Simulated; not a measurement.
Reaction (isomerisation): `CC1=C(F)CC1` → `C=CC(=C)CF`

Computed with an electronic-structure code on PBE0-D4/def2-TZVP structures; ΔE is electronic, products minus reactants. CCSD(T)/CBS is the MP2 limit (def2-TZVPP, def2-QZVPP) plus CCSD(T) − MP2 in def2-TZVPP, frozen cores. Functionals use def2-TZVPP. B3LYP here is the variant with VWN-RPA as its local correlation; programs differ in this. One conformer a species, not always the lowest.

Question: Is it downhill or uphill in electronic energy at CCSD(T)/CBS, and by how much? (Estimate.)

Answer: Computed: Downhill: ΔE = -0.15 eV.

Question: What do these levels give: PBE0-D4, B3LYP-D4, ωB97X-V, ωB97M-V, B2PLYP, PBE, PBE0, SCS-MP2/def2-TZVPP, CCSD/def2-TZVPP, CCSD(T)/def2-TZVPP, SCS-MP2/def2-QZVPP, HF/CBS(def2)? (An estimate is asked.)

Answer: the program gave: PBE0-D4 0.09, B3LYP-D4 -0.23, ωB97X-V 0.04, ωB97M-V -0.04, B2PLYP -0.18, PBE 0.05, PBE0 0.10, SCS-MP2/def2-TZVPP -0.10, CCSD/def2-TZVPP -0.13, CCSD(T)/def2-TZVPP -0.14, SCS-MP2/def2-QZVPP -0.10, HF/CBS(def2) -0.31 eV.

Largest T1 diagnostic among the species: 0.011.

From PBE to PBE0 (25 % exact exchange), in def2-TZVPP and without D4, ΔE moves by +0.05 eV. In def2-TZVPP, CCSD(T) changes the Hartree–Fock value by +0.18 eV (the triples alone add −0.01 eV) and MP2 changes it by +0.29 eV.

Wall times of runs on species here (13 atoms): PBE0-D4/def2-TZVPP single point (2 runs), 3.1 to 3.3 s each; wB97X-V/def2-TZVPP single point (2 runs), 9 s each; MP2/def2-QZVPP single point (2 runs), 31 to 40 s each; CCSD(T)/def2-TZVPP single point (2 runs), 5.1 to 6.1 min each. They ran on 4 threads of Arm Neoverse V1. The hosts were shared, and the program was a development build.
